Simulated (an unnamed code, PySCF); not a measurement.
## How the smallest direct gap on the k points sampled of rock-salt KCl moves with the method

No measured value is used here.

```csv
level (code),value (eV)
LDA (unnamed code),4.74
PBE (unnamed code),5.19
HSE06 (unnamed code),6.50
Hartree–Fock (unnamed code),13.44
G0W0@Hartree–Fock (PySCF),(withheld)
```

Problem. Some entries are withheld; supply them.

Solution. 
- G0W0@Hartree–Fock (PySCF), value (eV): 9.84 ± 0.2

Computed values are for a static lattice.  A ± on a computed value is a rough bar: the spread of its extrapolation, a floor set from checks against published values, or a statistical error. Values are at the measured cell. Cutoffs and k meshes differ between the levels. The unnamed code's density-functional and Hartree–Fock values are scalar-relativistic unless marked +SOC, with PAW data made under PBE.

The unnamed code is an electronic-structure program.
